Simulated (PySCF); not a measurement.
# C2H2F2 (vinylidene fluoride): levels of theory compared

We compute a comparison of 6 runs (B3LYP/6-31G*, B2PLYP/aug-cc-pVDZ, BHLYP/aug-cc-pVDZ, CAM-B3LYP/aug-cc-pVDZ, PBE0/aug-cc-pVDZ, SCS-MP2/aug-cc-pVDZ) of C2H2F2 (vinylidene fluoride). The job is set up through a Python script.

Program for the calculation: PySCF 2.14.0.

2 further runs of the same task are left out: 2 set aside as unsound or not needed.

### Step 1. Starting point

C2H2F2: 6 atoms, total charge 0, spin state singlet. As SMILES, `C=C(F)F`. The C2–F3 distance was set to 1.707 Å, away from the relaxed value.

Bond lengths: C1–C2 1.315 Å, C2–F4 1.313 Å, C1–H5 1.079 Å, C1–H6 1.079 Å. Angles: C1–C2–F4 125.2°, C2–C1–H5 119.7°, C2–C1–H6 119.7°, H5–C1–H6 120.6°. A long bond or contact: C2–F3 1.707 Å.

### Step 2. A single-point energy at B3LYP/6-31G(d) (spherical functions) (run 1)

Contents of calc.py:

```python
from pyscf import gto, dft

mol = gto.M(
    atom=[
    ('C', (0.052064, 0.461700, -0.900636)),
    ('C', (0.272964, -0.403900, 0.063864)),
    ('F', (-0.454900, -0.363600, 1.607600)),
    ('F', (1.087164, -1.431400, -0.013236)),
    ('H', (0.562164, 0.351300, -1.844636)),
    ('H', (-0.637636, 1.275500, -0.740436)),
],
    basis='6-31g*',
    max_memory=1860,
    charge=0,
    verbose=3,
)

mf = dft.RKS(mol)
mf.xc = 'b3lyp'
mf.grids.level = 5
mf.conv_tol = 1e-10
mf.kernel()
if not mf.converged:
    mf = mf.newton().run(mf.mo_coeff, mf.mo_occ)

e_tot = mf.e_tot
print('Final energy', e_tot)
```

Started as:

```sh
$ OMP_NUM_THREADS=1 python calc.py
```

Output:

```text
converged SCF energy = -276.997844896959
Final energy -276.9978448969592
```

It took 31 s on 1 thread of Intel Xeon at 2.50GHz (Skylake/Cascade Lake), shared host; peak memory 0.32 GiB.

### Step 3. The energy at B2PLYP/aug-cc-pVDZ (run 2)

Contents of calc.py:

```python
from pyscf import gto, dft, mp

mol = gto.M(
    atom=[
    ('C', (0.052064, 0.461700, -0.900636)),
    ('C', (0.272964, -0.403900, 0.063864)),
    ('F', (-0.454900, -0.363600, 1.607600)),
    ('F', (1.087164, -1.431400, -0.013236)),
    ('H', (0.562164, 0.351300, -1.844636)),
    ('H', (-0.637636, 1.275500, -0.740436)),
],
    max_memory=1860,
    charge=0,
    verbose=3,
    basis='aug-cc-pvdz',
)

myscf = dft.RKS(mol)
myscf.xc = '0.53*HF + 0.47*B88, 0.73*LYP'
myscf.grids.level = 5
myscf.conv_tol = 1e-10
myscf.kernel()
if not myscf.converged:
    myscf = myscf.newton().run(myscf.mo_coeff, myscf.mo_occ)

pt = mp.MP2(myscf, frozen=4).run()
e_tot = myscf.e_tot + 0.27 * pt.e_corr
print('PT2 part  %.8f' % (0.27 * pt.e_corr))
print('E = %.10f Eh' % e_tot)
```

Started as:

```sh
$ OMP_NUM_THREADS=1 python calc.py
```

Output:

```text
converged SCF energy = -276.603084342835
E(RMP2) = -277.459126792808  E_corr = -0.85604244997305
E(SCS-RMP2) = -277.434349930757  E_corr = -0.83126558792245
PT2 part  -0.23113146
E = -276.8342158043 Eh
```

It took 57 s on 1 thread of Intel Xeon at 2.50GHz (Skylake/Cascade Lake), shared host; peak memory 0.57 GiB.

Runs 3 to 5 aren't shown in full; the table further down has their settings and results.

### Step 4. The energy at SCS-MP2/aug-cc-pVDZ (run 6)

Contents of calc.py:

```python
from pyscf import gto, scf, mp

mol = gto.M(
    atom=[
    ('C', (0.052064, 0.461700, -0.900636)),
    ('C', (0.272964, -0.403900, 0.063864)),
    ('F', (-0.454900, -0.363600, 1.607600)),
    ('F', (1.087164, -1.431400, -0.013236)),
    ('H', (0.562164, 0.351300, -1.844636)),
    ('H', (-0.637636, 1.275500, -0.740436)),
],
    verbose=3,
    basis='aug-cc-pvdz',
    max_memory=1860,
    charge=0,
)

hf = scf.RHF(mol)
hf.conv_tol = 1e-10
hf.kernel()
if not hf.converged:
    hf = hf.newton().run(hf.mo_coeff, hf.mo_occ)

pt = mp.MP2(hf, frozen=4).run()
e_final = hf.e_tot + 1.2 * pt.e_corr_os + pt.e_corr_ss / 3
print('Final energy', e_final)
```

Started as:

```sh
$ OMP_NUM_THREADS=1 python calc.py
```

Output:

```text
converged SCF energy = -275.702813593419
E(RMP2) = -276.398498242503  E_corr = -0.695684649084002
E(SCS-RMP2) = -276.379004994087  E_corr = -0.676191400668023
Final energy -276.37900499408664
```

Run time: 9.7 s. Hardware: 1 thread of Intel Xeon at 2.50GHz (Skylake/Cascade Lake), shared host; peak memory 0.31 GiB.

### Step 5. The series

| run | level | frozen core orbitals | integration grid | energy (Eh) | dipole moment (D) of the reference | HOMO energy (eV) | LUMO energy (eV) | wall time |
| --- | --- | --- | --- | --- | --- | --- | --- | --- |
| 1 | B3LYP/6-31G* (spherical functions) | – | 5 | -276.997845 | 2.54 | -7.92 | -1.11 | 31 s |
| 2 | B2PLYP/aug-cc-pVDZ | 4 | 5 | -276.834216 | 3.18 | -9.85 | -0.18 | 57 s |
| 3 | BHLYP/aug-cc-pVDZ | – | 5 | -276.915070 | 3.19 | -9.92 | -0.47 | 70 s |
| 4 | CAM-B3LYP/aug-cc-pVDZ | – | 5 | -276.957102 | 3.06 | -10.10 | -0.53 | 2.3 min |
| 5 | PBE0/aug-cc-pVDZ | – | 5 | -276.763572 | 2.98 | -8.66 | -1.61 | 68 s |
| 6 | SCS-MP2/aug-cc-pVDZ | 4 | – | -276.379005 | 3.44 | -11.75 | 0.83 | 9.7 s |

### Step 6. Summary of results

| quantity | value |
| --- | --- |
| run 6: total energy | -276.37900 Eh |
| run 6: dipole moment (Hartree–Fock density) | 3.44 D |
| run 6: HOMO energy (Hartree–Fock orbitals) | -11.75 eV |
| run 6: LUMO energy (Hartree–Fock orbitals) | 0.83 eV |
| run 6: HOMO–LUMO gap (Hartree–Fock orbitals) | 12.59 eV |
| run 6: correlation energy (4 core orbitals frozen) | -676.2 mEh |

In words: Over runs 1, 2, 3, 4, 5 the dipole moment (its size) runs from 2.54 D (B3LYP/6-31G*) to 3.19 D (BHLYP/aug-cc-pVDZ). The two ends differ in method and basis. Over runs 1, 2, 3, 4, 5 the HOMO–LUMO gap runs from 6.81 eV (B3LYP/6-31G*) to 9.67 eV (B2PLYP/aug-cc-pVDZ). A double hybrid's value is that of its SCF part. Totals of different functionals can't be ranked against each other. All runs together took 6.2 min, the longest 2.3 min.
